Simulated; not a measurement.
# C5H10O (cyclopentanol): RPA@PBE0/6-31G(d) (spherical functions)

What is the vertical singlet–triplet gap of C5H10O (cyclopentanol) at RPA@PBE0/6-31G* (spherical functions)? 

Program for the calculation: unnamed code.

56 further runs of the same task are left out: 56 set aside as unsound or not needed. Runs told in other sessions of the task aren't counted.

## 1. Starting point

The species is C5H10O (16 atoms), meant as a singlet with charge 0. SMILES: `OC1CCCC1`. The shape is that of a PBE0-D4/def2-TZVP optimisation. This is one conformer, not always the lowest.

Bond lengths: O1–C2 1.419 Å, C2–C3 1.539 Å, C3–C4 1.544 Å, C4–C5 1.532 Å, C2–C6 1.526 Å, C5–C6 1.525 Å, O1–H7 0.961 Å, C2–H8 1.091 Å, C3–H9 1.092 Å, C3–H10 1.092 Å, C4–H11 1.092 Å, C4–H12 1.093 Å, C5–H13 1.097 Å, C5–H14 1.091 Å, C6–H15 1.096 Å, C6–H16 1.091 Å. Some angles: O1–C2–C3 112.4°, O1–C2–C6 111.9°, C3–C2–C6 104.0°, C2–C3–C4 106.5°, C3–C4–C5 105.4°, C4–C5–C6 103.2°, C2–C6–C5 103.3°, O1–C2–H8 104.4°, C3–C2–H8 112.1°, C6–C2–H8 112.3°.

## 2. A single-point energy at RPA@PBE0/6-31G(d) (spherical functions)

The input, job.yaml:

```yaml
crystal:
  periodic: [false, false, false]
  atoms:
    - symbol: O
      position_ang: [0.395280, 2.037580, 0.510240]
    - symbol: C
      position_ang: [0.339420, 0.684520, 0.932600]
    - symbol: C
      position_ang: [1.267900, -0.226220, 0.110430]
    - symbol: C
      position_ang: [0.367510, -0.975980, -0.894860]
    - symbol: C
      position_ang: [-1.024560, -0.356480, -0.734960]
    - symbol: C
      position_ang: [-1.046780, 0.080720, 0.725460]
    - symbol: H
      position_ang: [0.157330, 2.074940, -0.420280]
    - symbol: H
      position_ang: [0.623740, 0.716690, 1.985710]
    - symbol: H
      position_ang: [2.030600, 0.385540, -0.375750]
    - symbol: H
      position_ang: [1.796190, -0.926660, 0.761020]
    - symbol: H
      position_ang: [0.737580, -0.915300, -1.920000]
    - symbol: H
      position_ang: [0.324400, -2.038130, -0.639810]
    - symbol: H
      position_ang: [-1.139870, 0.513970, -1.392260]
    - symbol: H
      position_ang: [-1.830240, -1.045770, -0.993960]
    - symbol: H
      position_ang: [-1.160320, -0.798390, 1.369600]
    - symbol: H
      position_ang: [-1.838180, 0.788950, 0.976830]
basis:
  gaussian:
    orbitals: 6-31G_st_-spherical.json
hamiltonian:
  xc: pbe0
correlation:
  method: rpa
  frozen_orbitals: {C: 1, H: 0, O: 1}
accuracy: high
```

The basis set 6-31G* is read from a file made from the Basis Set Exchange's data (not shown).

Command:

```bash
dft run job.yaml --threads 1 --pin off --max-ram 3480MiB --events-out events.jsonl --progress --plain --runs-dir runs
```

What it wrote:

```text
Warning: RAYON_NUM_THREADS=1 ignored (pool sized by the plan → 1); use --threads N
Functional definition: PBE0
  name "PBE0"
  parameter a = 0.25
  parameter kappa = 0.804
  parameter beta = 0.06672455060314922
  exchange = (1 - a)*pbe_x(kappa = kappa, mu = beta*pi^2/3) + a*exact_x
  correlation = pbe_c(beta = beta)
2701 factors; integrals over basis functions are off by at most 3.6e-9 eV
mean field evaluation 1: about -7378.8106 eV, gradient 5.6e1 eV
mean field evaluation 2: about -7379.2583 eV, gradient 5.6e1 eV
mean field evaluation 4: about -7386.3292 eV, gradient 4.4e0 eV
mean field evaluation 8: about -7386.3738 eV, gradient 6.6e-1 eV
mean field evaluation 16: about -7386.3747 eV, gradient 6.5e-5 eV
mean field -7386.37470473 eV, -271.4442637342 hartree, gradient 3.2e-8 eV, S^2 0.000000; 0 other end points of the search recorded, 0 dependent functions left out
6 core orbitals not correlated: weight in the atoms' cores, before any rotation towards them, 1.000 or more for the frozen orbitals, at most 0.000 for the correlated occupied ones
reference -7346.80023242 eV, -269.9899287013 hartree; 18, 18 occupied and 80, 80 virtual orbitals, 2701 factors
Total energy: -7379.18854189 eV, -271.1801771207 hartree
```

It took 19 s on 1 thread of Intel Xeon Platinum 8488C (Sapphire Rapids), shared host; peak memory 0.53 GiB.

## 3. The triplet

The input, job.yaml:

```yaml
crystal:
  periodic: [false, false, false]
  atoms:
    - {symbol: O, position_ang: [0.395280, 2.037580, 0.510240]}
    - {symbol: C, position_ang: [0.339420, 0.684520, 0.932600]}
    - {symbol: C, position_ang: [1.267900, -0.226220, 0.110430]}
    - {symbol: C, position_ang: [0.367510, -0.975980, -0.894860]}
    - {symbol: C, position_ang: [-1.024560, -0.356480, -0.734960]}
    - {symbol: C, position_ang: [-1.046780, 0.080720, 0.725460]}
    - {symbol: H, position_ang: [0.157330, 2.074940, -0.420280]}
    - {symbol: H, position_ang: [0.623740, 0.716690, 1.985710]}
    - {symbol: H, position_ang: [2.030600, 0.385540, -0.375750]}
    - {symbol: H, position_ang: [1.796190, -0.926660, 0.761020]}
    - {symbol: H, position_ang: [0.737580, -0.915300, -1.920000]}
    - {symbol: H, position_ang: [0.324400, -2.038130, -0.639810]}
    - {symbol: H, position_ang: [-1.139870, 0.513970, -1.392260]}
    - {symbol: H, position_ang: [-1.830240, -1.045770, -0.993960]}
    - {symbol: H, position_ang: [-1.160320, -0.798390, 1.369600]}
    - {symbol: H, position_ang: [-1.838180, 0.788950, 0.976830]}
basis:
  gaussian: {orbitals: 6-31G_st_-spherical.json}
correlation: {method: rpa, frozen_orbitals: {C: 1, H: 0, O: 1}}
magnetization: {spin_polarized: true, initial_magnetization: 2}
accuracy: high
hamiltonian: {xc: pbe0}
```

The basis set 6-31G* is read from a file made from the Basis Set Exchange's data (not shown).

Command:

```bash
dft run job.yaml --threads 1 --pin off --max-ram 3480MiB --events-out events.jsonl --progress --plain --runs-dir runs
```

What it wrote (excerpt; [...] marks lines left out):

```text
Warning: RAYON_NUM_THREADS=1 ignored (pool sized by the plan → 1); use --threads N
Functional definition: PBE0
  name "PBE0"
[...]
2701 factors; integrals over basis functions are off by at most 3.6e-9 eV
[...]
mean field -7378.99726800 eV, -271.1731479351 hartree, gradient 1.9e-8 eV, S^2 2.004436; 1 other end points of the search recorded, 0 dependent functions left out
6 core orbitals not correlated: weight in the atoms' cores, before any rotation towards them, 1.000 or more for the frozen orbitals, at most 0.000 for the correlated occupied ones
reference -7338.89139597 eV, -269.6992843225 hartree; 19, 17 occupied and 79, 81 virtual orbitals, 2701 factors
Total energy: -7371.40254517 eV, -270.8940470188 hartree
```

Wall time 37 s (1 thread of Intel Xeon Platinum 8488C (Sapphire Rapids), shared host); peak memory 0.64 GiB.

## 4. Summary of results

Level: RPA@PBE0/6-31G* (spherical functions), 6 core orbitals frozen.

```
                                        quantity          value
                           singlet: total energy  -271.18018 Eh
       singlet: RPA correlation energy (valence)    -1190.2 mEh
                           triplet: total energy  -270.89405 Eh
       triplet: RPA correlation energy (valence)    -1194.8 mEh
      triplet: ⟨S²⟩ of the reference determinant          2.004
vertical energy of the triplet above the singlet       7.786 eV
```

At this shape the triplet lies 7.79 eV (180 kcal/mol) above the singlet.
